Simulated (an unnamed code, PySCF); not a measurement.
System: O$_{2}$, net charge 0, triplet state. 
Geometry from a B3LYP-D3(BJ)/def2-TZVP (unnamed code) optimisation:
```
O
O 1 1.2043
```
Charge 0, spin multiplicity 3.

Property: vertical electron affinity (to the doublet state of charge -1; a negative value means that the extra electron is unbound and the number depends on the basis; each state is the SCF solution reached for its spin), in eV. Frozen core in correlated methods unless marked; unrestricted references for open shells; no spin-orbit coupling. No relativistic terms. Anions need diffuse functions: plain sets have none, and the def2-D sets add few, on some elements no p functions. Basis-set limits of correlation are two-point, X^-3; Hartree-Fock from the larger set.

```json
[
 {"level": "HF/aug-cc-pVDZ", "program": "unnamed code", "vertical electron affinity (eV)": "-1.03"},
 {"level": "M06-2X/def2-TZVPD", "program": "PySCF", "vertical electron affinity (eV)": "-0.07"},
 {"level": "RI-MP2/CBS(aug-cc-pVTZ,aug-cc-pVQZ)", "program": "unnamed code", "vertical electron affinity (eV)": "-0.13"},
 {"level": "SCS-MP2/aug-cc-pVQZ", "program": "unnamed code", "vertical electron affinity (eV)": "0.01"}
]
```

Problem. Predict the CCSD(T)/CBS(aug-cc-pVTZ,aug-cc-pVQZ) result (unnamed code).

Solution. -0.10 eV, so SCS-MP2/aug-cc-pVQZ differs from it by 0.11 eV.
